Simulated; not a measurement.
A run for the program: R-PBE/def2-TZVPPD on CH5N (SMILES CN) with ghost functions, monomers drawn apart or pushed together. Files ending in .json are basis or fitting sets from the Basis Set Exchange.

Input:
```yaml
crystal:
  periodic: [false, false, false]
  atoms:
    - {symbol: C, position_ang: [0.34069201, -0.41363727, 4.10848933]}
    - {symbol: N, position_ang: [-0.59413441, 0.57351736, 3.55695688]}
    - {symbol: H, position_ang: [1.32436847, -0.25378828, 3.66759118]}
    - {symbol: H, position_ang: [0.01385854, -1.41330990, 3.82117901]}
    - {symbol: H, position_ang: [0.43754571, -0.38316495, 5.19960947]}
    - {symbol: H, position_ang: [-0.31423406, 1.51484825, 3.80732846]}
    - {symbol: H, position_ang: [-1.52859092, 0.43486536, 3.92271021]}
basis:
  gaussian:
    orbitals: def2-TZVPPD.json
    ghost_atoms:
      - {symbol: O, position_ang: [0.03629895, 0.48707082, 0.46075964]}
      - {symbol: H, position_ang: [-0.30128015, 0.52749047, 1.38019827]}
      - {symbol: H, position_ang: [-0.52079858, -0.15249446, 0.00807339]}
hamiltonian:
  xc: {name: PBE}
scf: {lower_state_search: off}
```

### Question
What total energy does the run end on?

### Answer
-95.7688 hartree.
